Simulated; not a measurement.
Input file:

```yaml
crystal:
  periodic: [false, false, false]
  atoms:
    - {symbol: B, position_ang: [0.000000, 0.000000, 0.000000]}
    - {symbol: Al, position_ang: [0.000000, 0.000000, 2.276000]}
basis:
  gaussian: {orbitals: cc-pVDZ}
magnetization: {spin_polarized: false, initial_magnetization: 2}
correlation: {active_space: {ras: {orbitals: [2, 2, 22], electrons: 6, max_holes: 3, max_particles: 3}, fixed_orbitals: true}}
```

```sh
$ dft run in.yaml --threads 1 --pin off --events-out ev --progress --plain --max-ram 2393MiB
```

Output:

```
315 factors; integrals over basis functions are off by at most 7.3e-4 eV
mean field evaluation 1: about -7249.2160 eV, gradient 3.4e0 eV
mean field evaluation 2: about -7249.2579 eV, gradient 3.5e0 eV
mean field evaluation 4: about -7249.5944 eV, gradient 1.2e0 eV
mean field evaluation 8: about -7249.6847 eV, gradient 5.5e-1 eV
mean field evaluation 16: about -7249.6937 eV, gradient 2.9e-6 eV
mean field evaluation 32: about -7250.3506 eV, gradient 5.6e-5 eV
mean field evaluation 64: about -7249.6936 eV, gradient 5.7e-2 eV
mean field evaluation 96: about -7247.2002 eV, gradient 5.2e-1 eV
mean field evaluation 128: about -7245.1230 eV, gradient 1.5e1 eV
mean field evaluation 160: about -7249.6937 eV, gradient 1.4e-3 eV
mean field evaluation 192: about -7249.6937 eV, gradient 5.3e-3 eV
mean field -7250.35062691 eV, -266.4454710746 hartree, gradient 1.2e-6 eV, S^2 2.000000; 16 other end points of the search recorded, 0 dependent functions left out
reference -7250.35062691 eV, -266.4454710746 hartree; 10, 8 occupied and 22, 24 virtual orbitals, 315 factors
state -7253.64748150 eV, -266.5666282464 hartree
Total energy: -7253.64748150 eV, -266.5666282464 hartree
```

Ran on 1 thread of Arm Neoverse N1, shared host: 2.9 s wall, 0.08 GiB peak host memory.
